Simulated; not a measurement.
Input file:

```yaml
crystal:
  periodic: [false, false, false]
  atoms:
    - {symbol: O, position_ang: [-0.955673, -0.231644, 0.000000]}
    - {symbol: H, position_ang: [-1.204982, 0.694932, 0.000000]}
    - {symbol: H, position_ang: [0.100327, -0.231644, 0.000000]}
    - {symbol: S, position_ang: [2.060327, -0.231644, 0.000000]}
basis:
  gaussian: {orbitals: def2-mTZVP}
magnetization: {spin_polarized: false, initial_magnetization: 2}
correlation: {method: bccd, electrons: outside_noble_gas, diis_vectors: 4}
accuracy: high
```

```sh
$ dft run in.yaml --threads 1 --pin off --events-out ev --progress --plain --max-ram 2393MiB
```

Log:

```
865 factors; integrals over basis functions are off by at most 4.9e-9 eV
mean field evaluation 1: about -12882.1816 eV, gradient 3.8e1 eV
mean field evaluation 2: about -12882.1943 eV, gradient 3.8e1 eV
mean field evaluation 4: about -12884.4214 eV, gradient 1.8e1 eV
mean field evaluation 8: about -12885.2794 eV, gradient 2.7e-1 eV
mean field evaluation 16: about -12885.2840 eV, gradient 2.9e-8 eV
mean field evaluation 32: about -12885.2839 eV, gradient 7.2e-3 eV
mean field evaluation 64: about -12885.1937 eV, gradient 3.5e0 eV
mean field evaluation 96: about -12884.5165 eV, gradient 8.6e0 eV
mean field evaluation 128: about -12885.1135 eV, gradient 2.5e-2 eV
mean field evaluation 160: about -12880.7256 eV, gradient 6.7e0 eV
...
cycle  23  -9.08828621 eV  change    6.8e-9 eV  update   4.1e-8
cycle  24  -9.08828621 eV  change  -4.0e-10 eV  update   3.8e-8
cycle  25  -9.08828621 eV  change   -4.5e-9 eV  update   3.6e-8
cycle  26  -9.08828621 eV  change   8.2e-10 eV  update   2.8e-8
cycle  27  -9.08828621 eV  change    3.3e-9 eV  update   2.0e-8
cycle  28  -9.08828620 eV  change    2.5e-9 eV  update   1.2e-8
cycle  29  -9.08828620 eV  change    2.0e-9 eV  update   5.6e-9
cycle  30  -9.08828620 eV  change   5.8e-10 eV  update   3.6e-9
cycle  31  -9.08828620 eV  change  -2.5e-10 eV  update   1.8e-9
cycle  32  -9.08828620 eV  change  -4.0e-10 eV  update  9.0e-10
Total energy: -12894.37224474 eV, -473.8594398749 hartree
```

Ran on 1 thread of Arm Neoverse V2, shared host: 16 s wall, 0.24 GiB peak host memory.
